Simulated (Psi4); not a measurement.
**AlBH4O (SMILES B[O][AlH2]) at B2PLYP/cc-pVTZ (density fitting, density fitting for correlation, sweep point 6)**

What is the vertical ionisation energy of AlBH4O at B2PLYP/cc-pVTZ (density fitting, density fitting for correlation, sweep point 6)? 

The results are computed with Psi4 1.11.

4 further runs of the same task are left out: 4 set aside as unsound or not needed.

### 1 The system as given

AlBH4O: 7 atoms, total charge 0, spin state singlet. As SMILES, `B[O][AlH2]`. The shape comes from GFN2-xTB, which is rough for such elements, and wasn't checked as a minimum.

Bond lengths: B1–O2 1.337 Å, O2–Al3 1.663 Å, B1–H4 1.177 Å, B1–H5 1.177 Å, Al3–H6 1.534 Å, Al3–H7 1.534 Å. Angles: B1–O2–Al3 179.9°, O2–B1–H4 119.6°, O2–B1–H5 119.5°, O2–Al3–H6 118.9°, O2–Al3–H7 118.9°, H4–B1–H5 120.9°, H6–Al3–H7 122.3°.

### 2 A single-point energy at B2PLYP/cc-pVTZ (density fitting, density fitting for correlation, sweep point 6)

input.dat reads:

```
memory 1600 MB

molecule {
  B     -1.239790     0.460500    -0.755050
  O     -0.151010     0.055000    -0.092790
  Al     1.203290    -0.447170     0.732080
  H     -1.722060    -0.243360    -1.565440
  H     -1.702020     1.516540    -0.519180
  H      1.819640     0.486770     1.781480
  H      1.791950    -1.828280     0.418900
  units angstrom
  symmetry c1
}

set basis cc-pVTZ
set puream true
set scf_type df
set num_frozen_docc 7
set dft_radial_points 99
set dft_spherical_points 590

energy('b2plyp')
```

The run is started by

```bash
$ psi4 -i input.dat -o output.dat -n 1
```

output.dat:

```text
[...]
  Running in c1 symmetry.
[...]
  Nuclear repulsion =   86.754310919700998
[...]
  Multiplicity = 1
[...]
  Nalpha       = 15
  Nbeta        = 15
[...]
    Number of basis functions: 150
[...]
   @DF-RKS iter   1:  -344.53540084310811   -8.42427e-01   4.34562e-03 DIIS/ADIIS
[...]
   @DF-RKS iter   7:  -344.68650967703576   -5.26456e-08   3.53599e-07 DIIS
[...]
    Orbital Energies [Eh]
    ---------------------
    Doubly Occupied:
       1A    -57.069913     2A    -19.722529     3A     -7.119519
       4A     -4.454981     5A     -2.912617     6A     -2.908040
       7A     -2.906107     8A     -1.135605     9A     -0.641010
      10A     -0.503803    11A     -0.491022    12A     -0.449213
      13A     -0.443552    14A     -0.375167    15A     -0.332920
[...]
  @DF-RKS Final Energy:  -344.68650967703576
   => Energetics <=
    Nuclear Repulsion Energy =             86.7543109197009983
    One-Electron Energy =                -648.6631909326486038
    Two-Electron Energy =                 232.9590726180941260
    DFT Exchange-Correlation Energy =     -15.7367022821822431
    Empirical Dispersion Energy =           0.0000000000000000
    VV10 Nonlocal Energy =                  0.0000000000000000
    Total Energy =                       -344.6865096770357582
[...]
 Multipole Moments:
 ------------------------------------------------------------------------------------
     Multipole            Electronic (a.u.)      Nuclear  (a.u.)        Total (a.u.)
 ------------------------------------------------------------------------------------
 L = 1.  Multiply by 2.5417464519 to convert [e a0] to [Debye]
 Dipole X            :          0.5494317           -0.2943533            0.2550784
 Dipole Y            :         -0.2061065            0.1114919           -0.0946146
 Dipole Z            :          0.3298459           -0.1760965            0.1537494
 Magnitude           :                                                    0.3124992
[...]
```

Run time: 23 s. Hardware: 1 thread of Intel Xeon Platinum 8259CL at 2.50GHz (Skylake/Cascade Lake), shared host; peak memory 1.1 GiB.

### 3 The doublet cation at the same level

job.dat reads:

```
memory 1.6 GB

molecule molecule1 {
  1 2
  B     -1.239790     0.460500    -0.755050
  O     -0.151010     0.055000    -0.092790
  Al     1.203290    -0.447170     0.732080
  H     -1.722060    -0.243360    -1.565440
  H     -1.702020     1.516540    -0.519180
  H      1.819640     0.486770     1.781480
  H      1.791950    -1.828280     0.418900
  units angstrom
  symmetry c1
}

set reference uks
set puream true
set scf_type df
set num_frozen_docc 7
set dft_radial_points 99
set dft_spherical_points 590
set maxiter 150

energy('b2plyp/cc-pVTZ')
```

The run is started by

```bash
$ psi4 job.dat job.out -n 1
```

job.out:

```text
[...]
  Running in c1 symmetry.
[...]
  Nuclear repulsion =   86.754310919700998
[...]
  Multiplicity = 2
[...]
  Nalpha       = 15
  Nbeta        = 14
[...]
    Number of basis functions: 150
[...]
   @DF-UKS iter   1:  -344.14050253010771   -4.47529e-01   4.16725e-03 ADIIS/DIIS
[...]
   @DF-UKS iter  10:  -344.31838288790414   -8.15068e-07   8.16905e-07 DIIS
[...]
   @S^2 Observed:                7.686906331E-01
[...]
    Orbital Energies [Eh]
    ---------------------
    Alpha Occupied:
       1A    -57.296217     2A    -20.061775     3A     -7.386894
       4A     -4.682390     5A     -3.138782     6A     -3.136579
       7A     -3.132967     8A     -1.462554     9A     -0.936284
      10A     -0.816068    11A     -0.772998    12A     -0.754934
      13A     -0.668784    14A     -0.645422    15A     -0.584461
    Alpha Virtual:
      16A     -0.208429    17A     -0.180227    18A     -0.145372
      19A     -0.090188    20A     -0.061184    21A     -0.034292
      22A     -0.022673    23A     -0.003481    24A     -0.001092
      25A      0.026081    26A      0.027776    27A      0.033166
[...]
  @DF-UKS Final Energy:  -344.31838288790414
   => Energetics <=
    Nuclear Repulsion Energy =             86.7543109197009983
    One-Electron Energy =                -640.9911756148014774
    Two-Electron Energy =                 225.4873390862572933
    DFT Exchange-Correlation Energy =     -15.5688572790608966
    Empirical Dispersion Energy =           0.0000000000000000
    VV10 Nonlocal Energy =                  0.0000000000000000
    Total Energy =                       -344.3183828879041357
[...]
 Multipole Moments:
 ------------------------------------------------------------------------------------
     Multipole            Electronic (a.u.)      Nuclear  (a.u.)        Total (a.u.)
 ------------------------------------------------------------------------------------
 L = 1.  Multiply by 2.5417464519 to convert [e a0] to [Debye]
 Dipole X            :         -0.1729598           -0.2943533           -0.4673132
 Dipole Y            :          0.0634250            0.1114919            0.1749170
 Dipole Z            :         -0.1089258           -0.1760965           -0.2850223
 Magnitude           :                                                    0.5746436
[...]
```

Wall time 45 s (1 thread of Intel Xeon Platinum 8259CL at 2.50GHz (Skylake/Cascade Lake), shared host); peak memory 1.1 GiB.

### 4 What came out

At B2PLYP/cc-pVTZ (density fitting, density fitting for correlation, sweep point 6), 7 core orbitals frozen:

| quantity | value |
| --- | --- |
| singlet AlBH4O: total energy | -344.82262 Eh |
| singlet AlBH4O: HOMO energy (SCF part's orbitals) | -9.06 eV |
| singlet AlBH4O: LUMO energy (SCF part's orbitals) | -0.36 eV |
| singlet AlBH4O: HOMO–LUMO gap (SCF part's orbitals) | 8.69 eV |
| doublet cation: total energy | -344.44972 Eh |
| doublet cation: HOMO energy (SCF part's orbitals) (highest over α and β) | -14.99 eV |
| doublet cation: LUMO energy (SCF part's orbitals) (lowest over α and β) | -10.96 eV |
| doublet cation: ⟨S²⟩ | 0.769 |
| vertical ionisation energy (to the doublet cation) | 10.147 eV |

What this shows: Removing an electron at fixed nuclei costs 10.15 eV (234 kcal/mol). The negative HOMO energy of the first species, 9.06 eV, lies 1.09 eV below that difference.
